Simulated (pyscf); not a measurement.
A first-order saddle from PySCF, ωB97X-D3(BJ)/def2-SVP:

```xyz
11

P     -0.6175    -1.1150    -0.0420
Ge     0.5921     0.4730     1.1077
H     -1.6341    -0.6345    -1.3662
H     -1.5573    -1.4472     0.9690
H      1.4631    -0.2407     2.1554
H     -0.3133     1.4981     1.8131
H      1.4811     1.1859     0.0833
Ga    -2.1059     0.8967    -0.6523
H     -2.3709    -0.0812    -2.0353
H     -3.3546     0.8441     0.2607
H     -1.1292     2.0238    -1.0803
```

Surface: singlet, charge 0. Lowest wavenumbers (cm⁻¹): 1330i, 73, 131, 188, 270.

Task: Which two sides does it connect, and which bonds change?

Result: H₂P–GeH₃ (SMILES [PH2][GeH3]) + GaH₃ (SMILES [GaH3]) <-> H₂Ga–PH–GeH₃ (SMILES [GaH2][PH][GeH3]) + H₂ (SMILES [H][H]), a four-centre exchange read from left to right: H–P, Ga–H broken and Ga–P, H–H formed. At ωB97M-D3(BJ)/def2-TZVP it lies +93.4 kJ/mol from the left side and +125.0 kJ/mol from the right (each side as separated species at their lowest minima found). On the reactant side the descent ends in a complex, 25.0 kJ/mol under the separated species and 95.5 kJ/mol under the saddle at ωB97X-D3(BJ)/def2-TZVP. At the saddle there is also a short Ga–H contact that neither side keeps. At ωB97X-D3(BJ)/def2-TZVP the barrier from the zero used here is 70.6 kJ/mol. One saddle was located; it need not be the lowest between these sides. Elements up to Kr have no core potential and no relativistic terms here.
